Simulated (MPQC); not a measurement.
# MgH2 (SMILES [MgH2]) at PBE/6-311G(d,p)

Aim: the vertical ionisation energy of MgH2 at PBE/6-311G**, from 2 runs. 

The results are computed with MPQC 2.3.1.

10 further runs of the same task are left out: 3 that didn't finish, 7 set aside as unsound or not needed.

## (1) The structure to begin with

MgH2: 3 atoms, total charge 0, spin state singlet. As SMILES, `[MgH2]`. Geometry: a GFN2-xTB relaxation, a rough one for these elements and not checked as a minimum.

Bond lengths: Mg1–H2 1.627 Å, Mg1–H3 1.627 Å. Angles: H2–Mg1–H3 180.0°.

## (2) Energy and gradient at PBE/6-311G(d,p)

job.in reads:

```
% H2Mg
molecule<Molecule>: (
   symmetry = auto
   unit = angstrom
   { atoms geometry } = {
      Mg [ 0.000080 0.000010 0.000030 ]
      H  [ 0.613740 1.424960 0.489330 ]
      H  [ -0.613810 -1.424970 -0.489360 ]
   }
)
basis<GaussianBasisSet>: (
   name = "6-311G**"
   molecule = $:molecule
)
mpqc: (
   checkpoint = no
   savestate = no
   restart = no
   do_energy = yes
   do_gradient = yes
   optimize = no
   mole<CLKS>: (
      molecule = $:molecule
      basis = $:basis
      total_charge = 0
      memory = 1000000000
      print_evals = yes
      print_npa = yes
      maxiter = 60
      functional<StdDenFunctional>: ( name = "PBE" )
      integrator<RadialAngularIntegrator>: ( grid = coarse )
      guess_wavefunction<CLHF>: (
         molecule = $:molecule
         total_charge = 0
         memory = 1000000000
         value_accuracy = 1e-3
         basis<GaussianBasisSet>: (
            name = "MINI (Huzinaga)"
            molecule = $:molecule
         )
      )
   )
)
```

Started as:

```sh
$ mpqc job.in > job.out
```

The log of the run:

```text
MPQC: Massively Parallel Quantum Chemistry
[...]
      CLSCF::init: total charge = 0
[...]
      nbasis = 8
[...]
      iter     1 energy = -199.4994543793 delta = 8.58546e-01
[...]
  Integrated electron density error = 0.000086381642
  iter     1 energy = -200.8794279676 delta = 1.08755e-01
  Integrated electron density error = -0.000069074004
  iter     2 energy = -201.0877796298 delta = 3.62658e-02
[...]
  Integrated electron density error = -0.000070305325
  iter    13 energy = -201.0994889136 delta = 3.28249e-07
  Integrated electron density error = -0.000070305398
  iter    14 energy = -201.0994889136 delta = 1.06286e-07
  Integrated electron density error = -0.000070305373
  iter    15 energy = -201.0994889136 delta = 4.08029e-08
[...]
  LUMO is     2  B1 =  -0.043057
  total scf energy = -201.0994889136
[...]
  Integrated electron density error = -0.000070317418
  Total Gradient:
[...]
Value of the MolecularEnergy: -201.0994889136
  Gradient of the MolecularEnergy:
      1    0.0000122298
      2    0.0000284302
      3    0.0000095960
      4   -0.0073302626
      5   -0.0168619680
      6   -0.0056991472
      7    0.0073180327
      8    0.0168335378
      9    0.0056895512
  Closed Shell Kohn-Sham (CLKS) Parameters:
    Function Parameters:
[...]
        symmetry = c2v
[...]
```

It took 2 s on 1 thread of Arm Neoverse V1, shared host.

## (3) The doublet cation at the same level

mol.in reads:

```
molecule<Molecule>: (
   symmetry = auto
   unit = angstrom
   { atoms geometry } = {
      Mg [ 0.000080       0.000010       0.000030 ]
      H  [ 0.613740       1.424960       0.489330 ]
      H  [ -0.613810      -1.424970      -0.489360 ]
   }
)
basis<GaussianBasisSet>: (
   name = "6-311G**"
   molecule = $:molecule
)
mpqc: (
   checkpoint = no
   savestate = no
   restart = no
   do_energy = yes
   do_gradient = yes
   optimize = no
   mole<UKS>: (
      molecule = $:molecule
      basis = $:basis
      total_charge = 1
      multiplicity = 2
      memory = 1000000000
      print_evals = yes
      print_npa = yes
      maxiter = 60
      functional<StdDenFunctional>: ( name = "PBE" )
      integrator<RadialAngularIntegrator>: ( grid = coarse )
      guess_wavefunction<UHF>: (
         molecule = $:molecule
         total_charge = 1
         multiplicity = 2
         memory = 1000000000
         value_accuracy = 1e-3
         basis<GaussianBasisSet>: (
            name = "MINI (Huzinaga)"
            molecule = $:molecule
         )
      )
   )
)
```

Started as:

```sh
$ mpqc -o mol.out mol.in
```

The log of the run:

```text
MPQC: Massively Parallel Quantum Chemistry
[...]
      USCF::init: total charge = 1
[...]
      iter     1 energy = -199.1543627057 delta = 8.11909e-01
[...]
  Integrated electron density error = 0.000069633474
  iter     1 energy = -200.5288038783 delta = 1.05480e-01
  Integrated electron density error = 0.000204542310
  iter     2 energy = -200.7428283262 delta = 2.35537e-02
[...]
  Integrated electron density error = -0.000066083220
  iter    25 energy = -200.7505941266 delta = 5.55205e-08
  Integrated electron density error = -0.000066083220
  iter    26 energy = -200.7505941267 delta = 4.53079e-08
  Integrated electron density error = -0.000066083216
  iter    27 energy = -200.7505941267 delta = 1.27370e-08
[...]
  <S^2>      = 0.764080
  total scf energy = -200.7505941267
[...]
  Integrated electron density error = -0.000066094929
  Total Gradient:
[...]
Value of the MolecularEnergy: -200.7505941267
  Gradient of the MolecularEnergy:
      1    0.0000094687
      2    0.0000220065
      3    0.0000073923
      4   -0.0113639242
      5   -0.0262456850
      6   -0.0089255999
      7    0.0113544555
      8    0.0262236785
      9    0.0089182076
  Unrestricted Kohn-Sham (UKS) Parameters:
    Function Parameters:
[...]
        symmetry = c2v
[...]
        nbasis = 38
[...]
      nalpha = 7
      nbeta = 6
[...]
```

Wall time 3.9 s (1 thread of Arm Neoverse V1, shared host).

## (4) What came out

At PBE/6-311G**:

| quantity | value |
| --- | --- |
| singlet MgH2: total energy | -201.09949 Eh |
| singlet MgH2: HOMO energy | -6.06 eV |
| singlet MgH2: LUMO energy | -1.17 eV |
| singlet MgH2: HOMO–LUMO gap | 4.89 eV |
| singlet MgH2: largest force on an atom | 0.990 eV/Å |
| doublet cation: total energy | -200.75059 Eh |
| doublet cation: ⟨S²⟩ | 0.764 |
| doublet cation: largest force on an atom | 1.541 eV/Å |
| vertical ionisation energy (to the doublet cation) | 9.494 eV |

Removing an electron at fixed nuclei costs 9.49 eV (916 kJ/mol). The largest force (singlet MgH2) is 0.99 eV/Å: the shape isn't a stationary point for this species at this level. −ε(HOMO) before ionisation, 6.06 eV, is 3.43 eV below this ionisation energy.
